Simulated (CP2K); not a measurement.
# CH4O2S (SMILES OC(O)S): AM1, part 2 of 2

CP2K 2026.2.

### 3 The doublet anion

Contents of calc.inp:

```
&GLOBAL
  PROJECT_NAME calc
  RUN_TYPE ENERGY_FORCE
  PRINT_LEVEL MEDIUM
&END GLOBAL
&FORCE_EVAL
  METHOD QS
  &DFT
    CHARGE -1
    MULTIPLICITY 2
    SPIN_POLARIZED T
    &QS
      METHOD AM1
      EPS_DEFAULT 1.0E-10
      &SE
        &COULOMB
          CUTOFF [angstrom] 50
          RC_RANGE [angstrom] 0
        &END COULOMB
        &EXCHANGE
          CUTOFF [angstrom] 50
          RC_RANGE [angstrom] 0
        &END EXCHANGE
      &END SE
    &END QS
    &POISSON
      PERIODIC NONE
      POISSON_SOLVER ANALYTIC
    &END POISSON
    &SCF
      SCF_GUESS ATOMIC
      EPS_SCF 1.0E-07
      MAX_SCF 80
      &DIAGONALIZATION
        ALGORITHM STANDARD
      &END DIAGONALIZATION
      &MIXING
        METHOD DIRECT_P_MIXING
        ALPHA 0.4
      &END MIXING
    &END SCF
    &PRINT
      &MOMENTS
        PERIODIC F
        REFERENCE COM
        MAX_MOMENT 1
      &END MOMENTS
      &MO ON
        ENERGIES T
        OCCUPATION_NUMBERS T
        NDIGITS 6
        &EACH
          QS_SCF 0
        &END EACH
        ADD_LAST NUMERIC
      &END MO
      &HIRSHFELD OFF
      &END HIRSHFELD
    &END PRINT
  &END DFT
  &SUBSYS
    &CELL
      ABC 18.7 19 18.3
      PERIODIC NONE
    &END CELL
    &COORD
      SCALED T
      O    0.43706417   0.53463605   0.45806803
      C    0.47782193   0.54133079   0.52102432
      O    0.54571230   0.56573605   0.50779098
      S    0.47725080   0.45354974   0.56365929
      H    0.42897594   0.58023711   0.43634071
      H    0.45417380   0.57746132   0.56107568
      H    0.57102406   0.53360395   0.47597295
      H    0.46771604   0.41976289   0.50072158
    &END COORD
  &END SUBSYS
  &PRINT
    &FORCES ON
    &END FORCES
  &END PRINT
&END FORCE_EVAL
```

Launch:

```
OMP_NUM_THREADS=1 cp2k.psmp -i calc.inp > calc.out 2>&1
```

What it wrote:

```text
CP2K| version string:                                       CP2K version 2026.2
 CP2K| Input file name                                                  calc.inp

 GLOBAL| Basis set file name                                           BASIS_SET
 GLOBAL| Potential file name                                           POTENTIAL
 GLOBAL| Coordinate file name                                      __STD_INPUT__
 GLOBAL| Method name                                                        CP2K
 GLOBAL| Project name                                                       calc
 GLOBAL| Run type                                                   ENERGY_FORCE
 GLOBAL| FFT library                                                       FFTW3
 GLOBAL| Diagonalization library                                       ScaLAPACK
 GLOBAL| Global print level                                               MEDIUM
 GLOBAL| Total number of message passing processes                             1
 GLOBAL| Number of threads for this process                                    1
 GLOBAL| CPU model name                                 Intel(R) Xeon(R) 6975P-C

 CELL| Volume [angstrom^3]:                                          6501.990000
 CELL| Vector a [angstrom]:      18.700     0.000     0.000   |a| =    18.700000
 CELL| Vector b [angstrom]:       0.000    19.000     0.000   |b| =    19.000000
 CELL| Vector c [angstrom]:       0.000     0.000    18.300   |c| =    18.300000
 CELL| Angle (b,c), alpha [degree]:                                    90.000000
 CELL| Angle (a,c), beta  [degree]:                                    90.000000
 CELL| Angle (a,b), gamma [degree]:                                    90.000000
 CELL| Numerically orthorhombic:                                             YES
 CELL| Periodicity                                                          NONE

 GENERATE|  Preliminary Number of Bonds generated:                             0
 GENERATE|  Achieved consistency in connectivity generation.

                                   2008 - 2015

 SEMIEMPIRICAL|                             Coulomb Integral cutoff/taper values
 SEMIEMPIRICAL| Cutoff [a.u.]                                             94.486
 SEMIEMPIRICAL| Taper  [a.u.]                                             94.486
 SEMIEMPIRICAL| Range  [a.u.]                                              0.000

 SEMIEMPIRICAL|                            Exchange Integral cutoff/taper values
 SEMIEMPIRICAL| Cutoff [a.u.]                                             94.486
 SEMIEMPIRICAL| Taper  [a.u.]                                             94.486
 SEMIEMPIRICAL| Range  [a.u.]                                              0.000

 ATOMIC KIND INFORMATION

  1. Atomic kind: O                                     Number of atoms:       2

     Orbital Basis Set                                             Oxygen_STO-6G

       Number of orbital shell sets:                                           2
       Number of orbital shells:                                               2
       Number of primitive Cartesian functions:                               12
       Number of Cartesian basis functions:                                    4
       Number of spherical basis functions:                                    4
       Norm type:                                                              2

     AE Potential information for                                         Oxygen
       Gaussian exponent of the core charge distribution:               3.753049
       Electronic configuration (s p d ...):                       2   4   0   0

  2. Atomic kind: C                                     Number of atoms:       1

     Orbital Basis Set                                             Carbon_STO-6G

       Number of orbital shell sets:                                           2
       Number of orbital shells:                                               2
       Number of primitive Cartesian functions:                               12
       Number of Cartesian basis functions:                                    4
       Number of spherical basis functions:                                    4
       Norm type:                                                              2

     AE Potential information for                                         Carbon
       Gaussian exponent of the core charge distribution:               3.373250
       Electronic configuration (s p d ...):                       2   2   0   0

  3. Atomic kind: S                                     Number of atoms:       1

     Orbital Basis Set                                             Sulfur_STO-6G

       Number of orbital shell sets:                                           2
       Number of orbital shells:                                               2
       Number of primitive Cartesian functions:                               12
       Number of Cartesian basis functions:                                    4
       Number of spherical basis functions:                                    4
       Norm type:                                                              2

     AE Potential information for                                         Sulfur
       Gaussian exponent of the core charge distribution:               1.922338
       Electronic configuration (s p d ...):                       2   4   0   0

  4. Atomic kind: H                                     Number of atoms:       4

     Orbital Basis Set                                           Hydrogen_STO-6G

[... 84 lines left out ...]
  Step     Update method      Time    Convergence         Total energy    Change
[... 36 lines left out ...]
  *** SCF run converged in    34 steps ***

  Core-core repulsion energy [eV]:                           1761.50495540550583
  Core Hamiltonian energy [eV]:                             -1708.19544596073433
  Two-electron integral energy [eV]:                        -2145.04468477646833
  Electronic energy [eV]:                                   -2780.71778834896850

  Total energy [eV]:                                        -1019.21283294346256

  Atomic reference energy [eV]:                              1014.82547295952236
  Heat of formation [kcal/mol]:                              -101.17493278148346

 MO| ALPHA EIGENVALUES AND OCCUPATION NUMBERS
 MO|
 MO|  Index      Eigenvalue [a.u.]        Eigenvalue [eV]             Occupation
 MO|      1              -1.236397             -33.644067               1.000000
 MO|      2              -1.117819             -30.417415               1.000000
 MO|      3              -0.729202             -19.842587               1.000000
[... 10 lines of this table left out ...]
 MO|     14              -0.020351              -0.553766               1.000000
 MO| Sum:                                                              14.000000
 MO| E(Fermi):           -0.020351 a.u.         -0.553766 eV

 MO| BETA EIGENVALUES AND OCCUPATION NUMBERS
 MO|
 MO|  Index      Eigenvalue [a.u.]        Eigenvalue [eV]             Occupation
 MO|      1              -1.232099             -33.527128               1.000000
 MO|      2              -1.118373             -30.432468               1.000000
 MO|      3              -0.713652             -19.419455               1.000000
[... 9 lines of this table left out ...]
 MO|     13              -0.089700              -2.440856               1.000000
 MO| Sum:                                                              13.000000
 MO| E(Fermi):           -0.089700 a.u.         -2.440856 eV

 POPULATION ANALYSIS

 # Atom  Element  Kind  Atomic population (alpha,beta)   Net charge  Spin moment
      1     O        1           3.161600     3.176931    -0.338531    -0.015331
      3     O        1           3.180960     3.193032    -0.373993    -0.012072
      2     C        2           2.310460     1.774579    -0.085039     0.535882
[... 4 lines of this table left out ...]
      8     H        4           0.458516     0.498255     0.043229    -0.039739
 # Total charge and spin        14.000000    13.000000    -1.000000

 SE_DIPOLE| Dipole type                                             non-periodic
 SE_DIPOLE| Moment [a.u.]          -0.09862705      -0.68588912       1.07226943
 SE_DIPOLE| Moment [Debye]         -0.25068492      -1.74335608       2.72543677
 SE_DIPOLE| Derivative [a.u.]       0.00000000       0.00000000       0.00000000

 ENERGY| Total FORCE_EVAL ( QS ) energy [hartree]            -37.455384052358504

 FORCES| Atomic forces [hartree/bohr]
 FORCES|   Atom     x               y               z               |f|
 FORCES|      1  4.77784750E-03  5.95994308E-03 -1.74868709E-02   1.90824370E-02
 FORCES|      2 -2.13681598E-02 -1.84385020E-02  2.18064950E-02   3.56665086E-02
 FORCES|      3  2.93442193E-02  2.72708541E-02 -2.68573522E-02   4.82296595E-02
[... 5 lines of this table left out ...]
 FORCES| Sum     5.68989300E-16 -4.16333634E-17 -1.58206781E-15
 FORCES| Total atomic force                                       1.68179093E-15

 MEMORY| Estimated peak process memory [MiB]                                 187

 -------------------------------------------------------------------------------
 ----                             MULTIGRID INFO                            ----
 -------------------------------------------------------------------------------
 total grid count     :          1806              cutoff [a.u.]            1.00

 -------------------------------------------------------------------------------
 -                                                                             -
 -                                T I M I N G                                  -
 -                                                                             -
 -------------------------------------------------------------------------------
 SUBROUTINE                       CALLS  ASD         SELF TIME        TOTAL TIME
                                MAXIMUM       AVERAGE  MAXIMUM  AVERAGE  MAXIMUM
 CP2K                                 1  1.0    0.003    0.003    0.075    0.075
 qs_forces                            1  2.0    0.000    0.000    0.067    0.067
 qs_energies                          1  3.0    0.000    0.000    0.065    0.065
 scf_env_do_scf                       1  4.0    0.000    0.000    0.064    0.064
 scf_env_do_scf_inner_loop           34  5.0    0.001    0.001    0.064    0.064
 qs_scf_new_mos                      34  6.0    0.000    0.000    0.046    0.046
 calculate_dm_sparse                 68  7.0    0.000    0.000    0.024    0.024
 cp_dbcsr_plus_fm_fm_t               68  8.0    0.000    0.000    0.024    0.024
 dbcsr_multiply_generic              68  9.0    0.001    0.001    0.019    0.019
 rebuild_ks_matrix                   35  6.9    0.000    0.000    0.014    0.014
 build_se_fock_matrix                35  7.9    0.000    0.000    0.014    0.014
 qs_ks_update_qs_env                 34  6.0    0.000    0.000    0.014    0.014
 build_fock_matrix_coulomb           35  8.9    0.002    0.002    0.011    0.011
 make_m2s                           136 10.0    0.001    0.001    0.009    0.009
 eigensolver_simple                  68  7.0    0.001    0.001    0.008    0.008
 -------------------------------------------------------------------------------

 -------------------------------------------------------------------------------
```

Run time: 1 s. Hardware: 1 thread of Intel Xeon 6975P-C (Granite Rapids), shared host; peak memory 0.19 GiB.

### 4 Summary of results

What follows sums up all 2 parts.

Level: AM1.

```
                                                 quantity            value
                             singlet CH4O2S: total energy     -37.44940 Eh
                            singlet CH4O2S: dipole moment           1.94 D
                              singlet CH4O2S: HOMO energy         -9.45 eV
singlet CH4O2S: heat of formation at this unrelaxed shape   -97.4 kcal/mol
                 singlet CH4O2S: largest force on an atom       1.841 eV/Å
                              doublet anion: total energy     -37.45538 Eh
        doublet anion: HOMO energy (highest over α and β)         -0.55 eV
 doublet anion: heat of formation at this unrelaxed shape  -101.2 kcal/mol
                  doublet anion: largest force on an atom       2.480 eV/Å
        vertical electron affinity (to the doublet anion)         0.163 eV
```

What this shows: At fixed nuclei the extra electron is bound by 0.16 eV (15.7 kJ/mol). The largest force (singlet CH4O2S) is 1.84 eV/Å: the shape isn't a stationary point for this species at this level. A minimal valence basis can't be trusted even for the sign of an electron affinity.
